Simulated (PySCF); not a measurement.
# C6H12 (SMILES CC/C=C\CC) at 6 levels

Wanted: a comparison of 6 runs (B3LYP/6-31G*, BHLYP/6-31G*, M06-L/6-31G*, PBE/6-31G*, TPSS/6-31G*, r2SCAN/6-31G*) of C6H12. The job is set up through a Python script.

Program for the calculation: PySCF 2.14.0.

## 1. The structure to begin with

The species is C6H12 (18 atoms), meant as a singlet with charge 0. As SMILES, `CC/C=C\CC`. The coordinates come from a PBE0-D4/def2-TZVP relaxation. This is one conformer, not always the lowest.

Some bond lengths: C1–C2 1.525 Å, C2–C3 1.493 Å, C3–C4 1.330 Å, C4–C5 1.493 Å, C5–C6 1.525 Å, C1–H7 1.093 Å, C1–H8 1.092 Å, C1–H9 1.093 Å, C2–H10 1.092 Å, C2–H11 1.097 Å, C3–H12 1.089 Å, C4–H13 1.089 Å, C5–H14 1.097 Å, C5–H15 1.092 Å, C6–H16 1.092 Å, C6–H17 1.093 Å. Some angles: C1–C2–C3 112.1°, C2–C3–C4 127.8°, C3–C4–C5 127.8°, C4–C5–C6 112.1°, C1–C2–H10 109.8°, C1–C2–H11 108.8°, C3–C2–H10 110.9°, C3–C2–H11 108.7°, C2–C1–H7 111.3°, C2–C1–H8 110.8°.

## 2. A single-point energy at B3LYP/6-31G(d) (spherical functions) (run 1)

Input file geometry.xyz:

```xyz
18

C     -1.256440    -2.412950     0.507540
C     -0.623410    -1.105130     0.971540
C      0.693580    -0.852760     0.314060
C      1.021770     0.149490    -0.496930
C      0.166500     1.294780    -0.929750
C      0.711360     2.634410    -0.444860
H     -2.193280    -2.608540     1.034580
H     -1.467460    -2.383830    -0.563930
H     -0.587740    -3.258660     0.688920
H     -1.313370    -0.277340     0.793260
H     -0.472410    -1.150460     2.057010
H      1.458370    -1.600100     0.521090
H      2.038540     0.165280    -0.887020
H      0.121370     1.306600    -2.025570
H     -0.861300     1.167100    -0.582790
H      0.723100     2.676770     0.646700
H      1.736420     2.790020    -0.791740
H      0.104380     3.465340    -0.812090
```

Input file run.py:

```python
from pyscf import gto, dft

system = gto.M(
    atom='geometry.xyz',
    basis='6-31g*',
    max_memory=1860,
    verbose=4,
    spin=0,
)

mf = dft.RKS(system, xc='b3lyp')
mf.grids.level = 5
mf.conv_tol = 1e-10
mf.kernel()
if not mf.converged:
    mf = mf.newton().run(mf.mo_coeff, mf.mo_occ)

energy = mf.e_tot
print('E = %.10f Eh' % energy)
```

Launch:

```
$ OMP_NUM_THREADS=1 python run.py
```

Log:

```text
PySCF version 2.14.0

[... 86 lines left out ...]
converged SCF energy = -235.84639408697
E = -235.8463940870 Eh
```

It took 39 s on 1 thread of Intel Xeon at 2.70GHz, shared host; peak memory 0.59 GiB.

## 3. The energy at BHLYP/6-31G(d) (spherical functions) (run 2)

Input file run.py:

```python
# 3-Hexene, (3Z)-
from pyscf import gto, dft

mol = gto.M(
    atom='''
C       -1.256440      -2.412950       0.507540
C       -0.623410      -1.105130       0.971540
C        0.693580      -0.852760       0.314060
C        1.021770       0.149490      -0.496930
C        0.166500       1.294780      -0.929750
C        0.711360       2.634410      -0.444860
H       -2.193280      -2.608540       1.034580
H       -1.467460      -2.383830      -0.563930
H       -0.587740      -3.258660       0.688920
H       -1.313370      -0.277340       0.793260
H       -0.472410      -1.150460       2.057010
H        1.458370      -1.600100       0.521090
H        2.038540       0.165280      -0.887020
H        0.121370       1.306600      -2.025570
H       -0.861300       1.167100      -0.582790
H        0.723100       2.676770       0.646700
H        1.736420       2.790020      -0.791740
H        0.104380       3.465340      -0.812090
''',
    basis='6-31g*',
    charge=0,
    spin=0,
    max_memory=1860,
    verbose=4,
)

mf = dft.RKS(mol)
mf.xc = 'bhandhlyp'
mf.grids.level = 5
mf.conv_tol = 1e-10
mf.kernel()
if not mf.converged:
    mf = mf.newton().run(mf.mo_coeff, mf.mo_occ)

e_final = mf.e_tot
print(f'total energy: {e_final:.8f} hartree')
```

Launch:

```
$ OMP_NUM_THREADS=1 python run.py
```

Log:

```text
PySCF version 2.14.0

[... 84 lines left out ...]
converged SCF energy = -235.685351781692
total energy: -235.68535178 hartree
```

Wall time 35 s (1 thread of Intel Xeon at 2.70GHz, shared host); peak memory 0.59 GiB.

Runs 3 to 4 aren't shown in full; the table further down has their settings and results.

## 4. A single-point energy at TPSS/6-31G(d) (spherical functions) (run 5)

Input file job.py:

```python
from pyscf import gto, dft

mol = gto.M(
    atom='''
C       -1.256440      -2.412950       0.507540
C       -0.623410      -1.105130       0.971540
C        0.693580      -0.852760       0.314060
C        1.021770       0.149490      -0.496930
C        0.166500       1.294780      -0.929750
C        0.711360       2.634410      -0.444860
H       -2.193280      -2.608540       1.034580
H       -1.467460      -2.383830      -0.563930
H       -0.587740      -3.258660       0.688920
H       -1.313370      -0.277340       0.793260
H       -0.472410      -1.150460       2.057010
H        1.458370      -1.600100       0.521090
H        2.038540       0.165280      -0.887020
H        0.121370       1.306600      -2.025570
H       -0.861300       1.167100      -0.582790
H        0.723100       2.676770       0.646700
H        1.736420       2.790020      -0.791740
H        0.104380       3.465340      -0.812090
''',
    basis='6-31g*',
    verbose=4,
    max_memory=1860,
    spin=0,
)

myscf = dft.RKS(mol)
myscf.xc = 'tpss'
myscf.grids.level = 5
myscf.conv_tol = 1e-10
myscf.kernel()
if not myscf.converged:
    myscf = myscf.newton().run(myscf.mo_coeff, myscf.mo_occ)

e_tot = myscf.e_tot
print(f'total energy: {e_tot:.8f} hartree')
```

Launch:

```
$ OMP_NUM_THREADS=1 python job.py
```

Log:

```text
PySCF version 2.14.0

[... 89 lines left out ...]
converged SCF energy = -235.884212415295
total energy: -235.88421242 hartree
```

Run time: 74 s. Hardware: 1 thread of Intel Xeon at 2.70GHz, shared host; peak memory 0.64 GiB.

## 5. A single-point energy at r2SCAN/6-31G(d) (spherical functions) (run 6)

Input file run.py:

```python
from pyscf import gto, dft

system = gto.Mole()
system.atom = [
    ('C', (-1.256440, -2.412950, 0.507540)),
    ('C', (-0.623410, -1.105130, 0.971540)),
    ('C', (0.693580, -0.852760, 0.314060)),
    ('C', (1.021770, 0.149490, -0.496930)),
    ('C', (0.166500, 1.294780, -0.929750)),
    ('C', (0.711360, 2.634410, -0.444860)),
    ('H', (-2.193280, -2.608540, 1.034580)),
    ('H', (-1.467460, -2.383830, -0.563930)),
    ('H', (-0.587740, -3.258660, 0.688920)),
    ('H', (-1.313370, -0.277340, 0.793260)),
    ('H', (-0.472410, -1.150460, 2.057010)),
    ('H', (1.458370, -1.600100, 0.521090)),
    ('H', (2.038540, 0.165280, -0.887020)),
    ('H', (0.121370, 1.306600, -2.025570)),
    ('H', (-0.861300, 1.167100, -0.582790)),
    ('H', (0.723100, 2.676770, 0.646700)),
    ('H', (1.736420, 2.790020, -0.791740)),
    ('H', (0.104380, 3.465340, -0.812090)),
]
system.max_memory = 1860
system.basis = '6-31g*'
system.verbose = 3
system.build()

mf = dft.RKS(system, xc='r2scan')
mf.conv_tol = 1e-10
mf.grids.level = 5
mf.kernel()
if not mf.converged:
    mf = mf.newton().run(mf.mo_coeff, mf.mo_occ)

energy = mf.e_tot
print('E(%s) = %.9f' % ('R2SCAN', energy))
```

Launch:

```
$ OMP_NUM_THREADS=1 python run.py
```

Log:

```text
converged SCF energy = -235.677129227598
E(R2SCAN) = -235.677129228
```

Run time: 71 s. Hardware: 1 thread of Intel Xeon at 2.70GHz, shared host; peak memory 0.64 GiB.

## 6. The series

| run | level | energy (Eh) | dipole moment (D) | HOMO energy (eV) | LUMO energy (eV) | wall time |
| --- | --- | --- | --- | --- | --- | --- |
| 1 | B3LYP/6-31G* (spherical functions) | -235.846394 | 0.19 | -6.41 | 0.91 | 39 s |
| 2 | BHLYP/6-31G* (spherical functions) | -235.685352 | 0.17 | -7.66 | 2.29 | 35 s |
| 3 | M06-L/6-31G* (spherical functions) | -235.797564 | 0.19 | -5.75 | 0.26 | 69 s |
| 4 | PBE/6-31G* (spherical functions) | -235.494109 | 0.21 | -5.49 | 0.08 | 41 s |
| 5 | TPSS/6-31G* (spherical functions) | -235.884212 | 0.20 | -5.54 | 0.25 | 74 s |
| 6 | r2SCAN/6-31G* (spherical functions) | -235.677129 | 0.21 | -5.75 | 0.25 | 71 s |

## 7. Outcome

| quantity | value |
| --- | --- |
| run 6: total energy | -235.67713 Eh |
| run 6: dipole moment | 0.21 D |
| run 6: HOMO energy | -5.75 eV |
| run 6: LUMO energy | 0.25 eV |
| run 6: HOMO–LUMO gap | 6.00 eV |

**Reading.** The dipole moment (its size) runs from 0.17 D (BHLYP/6-31G*) to 0.21 D (r2SCAN/6-31G*). The HOMO–LUMO gap runs from 5.57 eV (PBE/6-31G*) to 9.96 eV (BHLYP/6-31G*). Totals of different functionals can't be ranked against each other. All runs together took 5.5 min, the longest 74 s.
